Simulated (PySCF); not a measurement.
Results of a calculation; reference values are marked as such.
A vibrational averaging run on F₂H₂Si, SMILES F[SiH2]F. A sound run at B3LYP/pcSseg-2 gave B0 = 24385, 7642, 6255 MHz, harmonic ZPE 5045 cm⁻¹, lowest mode 317 cm⁻¹ and averaged shieldings 323.02, 356.39, 323.02, 26.16, 26.16 ppm.

Input of the run in question:

```
{"job": {"xc": "B3LYP", "basis": "pcSseg-2", "grid": 2, "temperatures": [200, 350], "drop_cubic": true, "kind": "iso"}, "charge": 0, "multiplicity": 1}
F     -1.247005    -0.920708    -0.046458
Si     0.005516     0.057794    -0.004323
F      1.313885    -0.806208    -0.268778
H     -0.132355     1.038196    -1.089621
H      0.094447     0.642335     1.340438
```

Command: OMP_NUM_THREADS=1 python ens_run.py task.json out

Output:

```
parent
  Be/MHz 24514.708 7660.519 6283.77
  B0/MHz 24618.227 7677.156 6289.018
  ZPE/cm-1 5044.8
  <sigma>(0 K)/ppm 323.810 356.419 323.817 26.281 26.280
2H at atom 3
  Be/MHz 21247.15 7507.241 6144.463
  B0/MHz 21325.73 7523.034 6149.823
  ZPE/cm-1 4505.1
  <sigma>(0 K)/ppm 324.249 356.543 324.257 26.343 26.292
```

Task: What is doubtful here, and how much did it matter?

Result: The setting at fault: cubic force constants left out. The isotope effects on the shieldings at 0 K read 439, 124, 440, 62, 12 ppb against 466, 79, 466, 81, 12 ppb in the sound run, and B0 − Be of the smallest constant 5.25 against -28.7 MHz.

The calculation behind this (5 atoms in its input) needed 3.7 min (wall time) on one thread of AMD EPYC 7B13, with a peak memory of 0.6 GiB. The host was shared with other jobs, which can slow a run.
